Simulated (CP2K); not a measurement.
**C4H6F2 (SMILES FC1CCC1F): AM1**

What is the energy change on altering one bond length of C4H6F2 at AM1? 

The calculation is run with CP2K 2026.2.

2 further runs of the same task are left out: 2 set aside as unsound or not needed.

**1. The molecule**

C4H6F2 has 12 atoms, charge 0, and is taken as a singlet. SMILES: `FC1CCC1F`. The shape comes from a force field and isn't a relaxed structure.

Bond lengths: F1–C2 1.356 Å, C2–C3 1.565 Å, C3–C4 1.565 Å, C2–C5 1.591 Å, C4–C5 1.542 Å, C5–F6 1.360 Å, C2–H7 1.114 Å, C3–H8 1.049 Å, C3–H9 1.085 Å, C4–H10 1.058 Å, C4–H11 1.152 Å, C5–H12 1.101 Å. Some angles: F1–C2–C3 118.7°, F1–C2–C5 117.2°, C3–C2–C5 86.7°, C2–C3–C4 87.8°, C3–C4–C5 88.5°, C2–C5–C4 87.7°, C2–C5–F6 114.1°, C4–C5–F6 114.8°, F1–C2–H7 111.4°, C3–C2–H7 109.3°.

**2. The energy at AM1**

The input, mol.inp:

```
&GLOBAL
 PROJECT mol
 RUN_TYPE ENERGY
 PRINT_LEVEL MEDIUM
&END GLOBAL

&FORCE_EVAL
 METHOD Quickstep
 &DFT
  # Quickstep
  &QS
   METHOD AM1
   EPS_DEFAULT 1.0E-10
   &SE
    &COULOMB
     CUTOFF [angstrom] 50
     RC_RANGE [angstrom] 0
    &END COULOMB
    &EXCHANGE
     CUTOFF [angstrom] 50
     RC_RANGE [angstrom] 0
    &END EXCHANGE
   &END SE
  &END QS
  &POISSON
   PERIODIC NONE
   POISSON_SOLVER ANALYTIC
  &END POISSON
  &SCF
   SCF_GUESS ATOMIC
   EPS_SCF 1.0E-07
   MAX_SCF 80
   ADDED_MOS 2
   &DIAGONALIZATION
    ALGORITHM STANDARD
   &END DIAGONALIZATION
   &MIXING
    METHOD DIRECT_P_MIXING
    ALPHA 0.4
   &END MIXING
  &END SCF
  # extra output
  &PRINT
   &MOMENTS
    PERIODIC F
    REFERENCE COM
    MAX_MOMENT 1
   &END MOMENTS
   &MO ON
    ENERGIES T
    OCCUPATION_NUMBERS T
    NDIGITS 6
    &EACH
     QS_SCF 0
    &END EACH
    ADD_LAST NUMERIC
   &END MO
   &HIRSHFELD OFF
   &END HIRSHFELD
  &END PRINT
 &END DFT
 &SUBSYS
  &CELL
   ABC 12.1 11.8 11.2
   PERIODIC NONE
  &END CELL
  &COORD
   F     -2.196200    -0.207600     0.619500
   C     -1.040000    -0.360700    -0.072200
   C      0.247300    -0.800100     0.701600
   C      1.058900     0.175000    -0.214800
   C     -0.244100     0.961500    -0.460700
   F     -0.449100     2.003900     0.388500
   H     -1.180400    -1.021600    -0.958400
   H      0.469200    -1.824600     0.666400
   H      0.212900    -0.454800     1.729100
   H      1.888900     0.660100     0.226400
   H      1.453900    -0.324700    -1.174100
   H     -0.403500     1.248300    -1.511900
  &END COORD
  &TOPOLOGY
   &CENTER_COORDINATES
   &END CENTER_COORDINATES
  &END TOPOLOGY
 &END SUBSYS
&END FORCE_EVAL
```

On the command line:

```console
$ OMP_NUM_THREADS=1 cp2k.psmp -i mol.inp -o mol.out
```

Standard output:

```text
CP2K| version string:                                       CP2K version 2026.2
[...]
 GLOBAL| Method name                                                        CP2K
[...]
 GLOBAL| Run type                                                         ENERGY
[...]
                             - Atoms:                                         12
[...]
                             - Spherical basis functions:                     30
[...]
 Number of electrons:                                                         36
[...]
     1 P_Mix/Diag. 0.40E+00    0.0     0.79702397       -48.7297754386 -4.87E+01
[...]
    17 DIIS/Diag.  0.74E-07    0.0     0.00000006       -57.5001222512 -7.11E-14
  *** SCF run converged in    17 steps ***
  Core-core repulsion energy [eV]:                           3342.38247681937401
  Core Hamiltonian energy [eV]:                             -2537.40485124307088
  Two-electron integral energy [eV]:                        -4739.27104790753401
  Electronic energy [eV]:                                   -4907.04037519683789
  Total energy [eV]:                                        -1564.65789837746365
  Atomic reference energy [eV]:                              1561.05930275415039
  Heat of formation [kcal/mol]:                               -82.98559307401064
[...]
 SE_DIPOLE| Moment [Debye]         -1.68924401       1.37844323       1.60851540
 SE_DIPOLE| Derivative [a.u.]       0.00000000       0.00000000       0.00000000
 ENERGY| Total FORCE_EVAL ( QS ) energy [hartree]            -57.500122251242132
[...]
```

Wall time 0.45 s (1 thread of Arm Neoverse N1, shared host); peak memory 0.14 GiB.

**3. The distorted shape at the same level**

The input, qs.inp:

```
&GLOBAL
 PROJECT_NAME qs
 RUN_TYPE ENERGY
 PRINT_LEVEL MEDIUM
&END GLOBAL
&FORCE_EVAL
 METHOD QS
 &DFT
  &QS
   METHOD AM1
   EPS_DEFAULT 1.0E-10
   &SE
    &COULOMB
     CUTOFF [angstrom] 50
     RC_RANGE [angstrom] 0
    &END COULOMB
    &EXCHANGE
     CUTOFF [angstrom] 50
     RC_RANGE [angstrom] 0
    &END EXCHANGE
   &END SE
  &END QS
  &POISSON
   PERIODIC NONE
   POISSON_SOLVER ANALYTIC
  &END POISSON
  &SCF
   SCF_GUESS ATOMIC
   EPS_SCF 1.0E-07
   MAX_SCF 80
   ADDED_MOS 2
   &DIAGONALIZATION
    ALGORITHM STANDARD
   &END DIAGONALIZATION
   &MIXING
    METHOD DIRECT_P_MIXING
    ALPHA 0.4
   &END MIXING
  &END SCF
  &PRINT
   &MOMENTS
    PERIODIC F
    REFERENCE COM
    MAX_MOMENT 1
   &END MOMENTS
   &MO ON
    ENERGIES T
    OCCUPATION_NUMBERS T
    NDIGITS 6
    &EACH
     QS_SCF 0
    &END EACH
    ADD_LAST NUMERIC
   &END MO
   &HIRSHFELD OFF
   &END HIRSHFELD
  &END PRINT
 &END DFT
 &SUBSYS
  &CELL
   ABC 12.1 11.8 11.9
   PERIODIC NONE
  &END CELL
  &COORD
   F     -2.100553    -0.379693     1.250267
   C     -0.944353    -0.532793     0.558567
   C      0.342947    -0.972193     1.332367
   C      1.154547     0.002907     0.415967
   C     -0.148453     0.789407     0.170067
   F     -0.353453     1.831807     1.019267
   H     -1.084753    -1.193693    -0.327633
   H      0.564847    -1.996693     1.297167
   H      0.308547    -0.626893     2.359867
   H      1.984547     0.488007     0.857167
   H      1.549547    -0.496793    -0.543333
   H     -0.403500     1.248300    -1.511900
  &END COORD
  &TOPOLOGY
   &CENTER_COORDINATES
   &END CENTER_COORDINATES
  &END TOPOLOGY
 &END SUBSYS
&END FORCE_EVAL
```

On the command line:

```console
$ OMP_NUM_THREADS=1 cp2k.psmp qs.inp > qs.out
```

Standard output:

```text
CP2K| version string:                                       CP2K version 2026.2
[...]
 GLOBAL| Method name                                                        CP2K
[...]
 GLOBAL| Run type                                                         ENERGY
[...]
                             - Atoms:                                         12
[...]
                             - Spherical basis functions:                     30
[...]
 Number of electrons:                                                         36
[...]
     1 P_Mix/Diag. 0.40E+00    0.0     0.79009609       -48.8622425427 -4.89E+01
[...]
    17 DIIS/Diag.  0.65E-07    0.0     0.00000006       -57.3929143866 -2.13E-13
  *** SCF run converged in    17 steps ***
  Core-core repulsion energy [eV]:                           3305.42544558645795
  Core Hamiltonian energy [eV]:                             -2531.98487915648366
  Two-electron integral energy [eV]:                        -4670.36238089984090
  Electronic energy [eV]:                                   -4867.16606960640365
  Total energy [eV]:                                        -1561.74062401994593
  Atomic reference energy [eV]:                              1561.05930275415039
  Heat of formation [kcal/mol]:                               -15.71164288359711
[...]
 SE_DIPOLE| Moment [Debye]         -1.70525464       1.39329311       1.58827809
 SE_DIPOLE| Derivative [a.u.]       0.00000000       0.00000000       0.00000000
 ENERGY| Total FORCE_EVAL ( QS ) energy [hartree]            -57.392914386589013
[...]
```

It took 0.47 s on 1 thread of Arm Neoverse N1, shared host; peak memory 0.14 GiB.

**4. Summary of results**

At AM1:

```
                                                          quantity           value
                                         first shape: total energy    -57.50012 Eh
                                        first shape: dipole moment          2.71 D
                                          first shape: HOMO energy       -11.10 eV
                                          first shape: LUMO energy         2.54 eV
                                        first shape: HOMO–LUMO gap        13.63 eV
                                    first shape: heat of formation  -83.0 kcal/mol
                                     distorted shape: total energy    -57.39291 Eh
                                    distorted shape: dipole moment          2.72 D
                                      distorted shape: HOMO energy       -10.02 eV
                                      distorted shape: LUMO energy         0.32 eV
                                    distorted shape: HOMO–LUMO gap        10.34 eV
                                distorted shape: heat of formation  -15.7 kcal/mol
energy change with the C5–H12 bond stretched from 1.101 to 1.762 Å        2.917 eV
```

In words: One bond (distorted shape) is far stretched, which a spin-restricted single reference describes badly. With the C5–H12 bond stretched from 1.101 to 1.762 Å the energy rises by 2.92 eV (281 kJ/mol). The first shape isn't relaxed at this level, so the change isn't measured from a minimum. A restricted reference can't describe the breaking bond well at this length.
